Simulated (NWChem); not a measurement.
# Lowest excitation of trifluoromethane (CHF3)

SMILES: FC(F)F
```xyz
5

F      0.0778    -0.6307     1.0784
C     -0.3318     0.0262     0.0000
F      0.0778    -0.6307    -1.0784
F      0.2246     1.2314     0.0000
H     -1.4316     0.1128     0.0000
```
Charge 0, spin multiplicity 1.

Program: NWChem. The geometry was optimised at PBE0/def2-SVP, a minimum by its harmonic frequencies.

Basis set: def2-SVP.

```
method    lowest vertical singlet excitation energy (eV)  relative cost  difference from EOM-CCSD
--------  ----------------------------------------------  -------------  ------------------------
CIS                                                14.31              1                     +1.29
TD-PBE                                             10.93        under 3                     -2.09
TDA-PBE0                                           12.27        under 3                     -0.74
TD-B3LYP                                           11.87        under 3                     -1.15
EOM-CCSD                                           13.02              3                      0.00
```

The values span 3.38 eV, from TD-PBE (lowest) to CIS (highest). Costs are rough ratios of processor time within this set of runs, SCF included, with CIS as 1.

The correlated methods keep 4 core orbitals frozen. B3LYP has NWChem's definition, with VWN1-RPA local correlation. No row is a measurement; the coupled-cluster row has its own basis-set and correlation limits.
